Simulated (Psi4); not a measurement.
# BNH6 (SMILES [BH3-][NH3+]): DSD-PBEP86/def2-TZVP (density fitting for correlation)

Aim: the vertical singlet–triplet gap of BNH6 at DSD-PBEP86/def2-TZVP (density fitting for correlation), from 2 runs. 

Program for the calculation: Psi4 1.11.

## Step 1: The structure to begin with

The species is BNH6 (8 atoms), meant as a singlet with charge 0. SMILES: `[BH3-][NH3+]`. The coordinates come from a PBE0-D4/def2-TZVP relaxation.

Bond lengths: B1–N2 1.639 Å, B1–H3 1.212 Å, B1–H4 1.212 Å, B1–H5 1.212 Å, N2–H6 1.015 Å, N2–H7 1.015 Å, N2–H8 1.015 Å. Some angles: B1–N2–H6 110.9°, B1–N2–H7 110.9°, B1–N2–H8 110.9°, N2–B1–H3 105.3°, N2–B1–H4 105.3°, N2–B1–H5 105.3°, H6–N2–H7 108.0°, H6–N2–H8 108.0°, H7–N2–H8 108.0°, H3–B1–H4 113.3°.

## Step 2: The energy at DSD-PBEP86/def2-TZVP (density fitting for correlation)

Input file input.inp:

```
memory 1.6 GB

molecule m {
  0 1
  B
  N 1 r2
  H 1 r3 2 a3
  H 1 r4 3 a4 2 d4
  H 1 r5 4 a5 3 d5
  H 2 r6 1 a6 5 d6
  H 2 r7 6 a7 1 d7
  H 2 r8 6 a8 7 d8

  r2 = 1.638759
  r3 = 1.212228
  a3 = 105.26546
  r4 = 1.212215
  a4 = 113.3285
  d4 = -114.50882
  r5 = 1.212161
  a5 = 113.33218
  d5 = 130.97902
  r6 = 1.01489
  a6 = 110.90891
  d6 = 59.9411
  r7 = 1.014951
  a7 = 107.99025
  d7 = 121.72399
  r8 = 1.014915
  a8 = 107.99934
  d8 = 116.54912
  symmetry c1
  no_reorient
  no_com
}

set globals {
  puream               true
  e_convergence        1e-09
  d_convergence        1e-08
  scf_type             pk
  dft_radial_points    99
  dft_spherical_points 590
  num_frozen_docc      2
}

energy('dsd-pbep86/def2-TZVP')
```

Command:

```sh
psi4 input.inp input.out -n 1
```

input.out:

```text
[...]
  Running in c1 symmetry.
[...]
  Nuclear repulsion =   40.754556459560874
[...]
  Multiplicity = 1
[...]
  Nalpha       = 9
  Nbeta        = 9
[...]
    Number of basis functions: 98
[...]
   @RKS iter   1:   -82.75598512626280   -4.71666e-01   5.03520e-03 DIIS/ADIIS
[...]
   @RKS iter  10:   -82.88840867850847   -2.28795e-12   1.37135e-09 DIIS
[...]
    Orbital Energies [Eh]
    ---------------------
    Doubly Occupied:
       1A    -15.204640     2A     -7.221304     3A     -1.151917
       4A     -0.671475     5A     -0.671440     6A     -0.648593
       7A     -0.462418     8A     -0.368415     9A     -0.368397
[...]
  @RKS Final Energy:   -82.88840867850847
   => Energetics <=
    Nuclear Repulsion Energy =             40.7545564595608738
    One-Electron Energy =                -191.0502641484283117
    Two-Electron Energy =                  71.1814598159130867
    DFT Exchange-Correlation Energy =      -3.7741608055541258
    Empirical Dispersion Energy =           0.0000000000000000
    VV10 Nonlocal Energy =                  0.0000000000000000
    Total Energy =                        -82.8884086785084691
[...]
 Multipole Moments:
 ------------------------------------------------------------------------------------
     Multipole            Electronic (a.u.)      Nuclear  (a.u.)        Total (a.u.)
 ------------------------------------------------------------------------------------
 L = 1.  Multiply by 2.5417464519 to convert [e a0] to [Debye]
 Dipole X            :         -0.0001117            0.0000174           -0.0000943
 Dipole Y            :         -0.0000425            0.0000386           -0.0000038
 Dipole Z            :          1.6497710            0.5120470            2.1618179
 Magnitude           :                                                    2.1618179
[...]
```

Wall time 18 s (1 thread of Intel Xeon Platinum 8488C (Sapphire Rapids), shared host); peak memory 0.81 GiB.

## Step 3: The triplet at the same level

Input file input.inp:

```
memory 1.6 GB

molecule system {
  0 3
  B     -0.191300     0.250800    -0.775400
  N      0.206500    -0.255100     0.731700
  H     -0.078200    -0.728400    -1.481000
  H     -1.332600     0.649700    -0.687200
  H      0.604400     1.126600    -1.038400
  H      0.140800     0.507000     1.398700
  H      1.156600    -0.611300     0.755300
  H     -0.414000    -0.996500     1.040500
  symmetry c1
}

set {
  reference uks
  puream true
  e_convergence 1e-09
  d_convergence 1e-08
  scf_type pk
  dft_radial_points 99
  dft_spherical_points 590
  num_frozen_docc 2
  maxiter 200
}

energy("dsd-pbep86/def2-TZVP")
print_variables()
```

Command:

```sh
psi4 input.inp input.out -n 1
```

input.out:

```text
[...]
  Running in c1 symmetry.
[...]
  Nuclear repulsion =   40.754562783001887
[...]
  Multiplicity = 3
[...]
  Nalpha       = 10
  Nbeta        = 8
[...]
    Number of basis functions: 98
[...]
   @UKS iter   1:   -82.48197394433586   -1.97654e-01   5.07925e-03 ADIIS/DIIS
[...]
   @UKS iter  27:   -82.62576007386187    8.34177e-12   4.40080e-09 DIIS
[...]
   @S^2 Observed:                2.018944104E+00
[...]
    Orbital Energies [Eh]
    ---------------------
    Alpha Occupied:
       1A    -15.192856     2A     -7.350853     3A     -1.157180
       4A     -0.762222     5A     -0.674438     6A     -0.663172
       7A     -0.559569     8A     -0.544237     9A     -0.465762
      10A     -0.094590
    Alpha Virtual:
      11A      0.089872    12A      0.093400    13A      0.097050
      14A      0.133946    15A      0.174624    16A      0.175566
      17A      0.182355    18A      0.204241    19A      0.267227
      20A      0.311101    21A      0.335847    22A      0.350697
      23A      0.402126    24A      0.467666    25A      0.480023
[...]
  @UKS Final Energy:   -82.62576007386187
   => Energetics <=
    Nuclear Repulsion Energy =             40.7545627830018873
    One-Electron Energy =                -190.0262402368613834
    Two-Electron Energy =                  70.3798435047492319
    DFT Exchange-Correlation Energy =      -3.7339261247516000
    Empirical Dispersion Energy =           0.0000000000000000
    VV10 Nonlocal Energy =                  0.0000000000000000
    Total Energy =                        -82.6257600738618692
[...]
 Multipole Moments:
 ------------------------------------------------------------------------------------
     Multipole            Electronic (a.u.)      Nuclear  (a.u.)        Total (a.u.)
 ------------------------------------------------------------------------------------
 L = 1.  Multiply by 2.5417464519 to convert [e a0] to [Debye]
 Dipole X            :         -0.4406290            0.1242860           -0.3163430
 Dipole Y            :          0.1608231           -0.1581129            0.0027102
 Dipole Z            :         -0.9752699            0.4708985           -0.5043714
 Magnitude           :                                                    0.5953744
[...]
```

It took 56 s on 1 thread of Intel Xeon Platinum 8488C (Sapphire Rapids), shared host; peak memory 0.82 GiB.

## Step 4: What came out

At DSD-PBEP86/def2-TZVP (density fitting for correlation), 2 core orbitals frozen:

| quantity | value |
| --- | --- |
| singlet: total energy | -83.07507 Eh |
| singlet: HOMO energy (SCF part's orbitals) | -10.02 eV |
| singlet: LUMO energy (SCF part's orbitals) | 1.57 eV |
| singlet: HOMO–LUMO gap (SCF part's orbitals) | 11.60 eV |
| triplet: total energy | -82.81108 Eh |
| triplet: HOMO energy (SCF part's orbitals) (highest over α and β) | -2.57 eV |
| triplet: ⟨S²⟩ | 2.019 |
| vertical energy of the triplet above the singlet | 7.184 eV |

What this shows: At this shape the triplet lies 7.18 eV (693 kJ/mol) above the singlet.
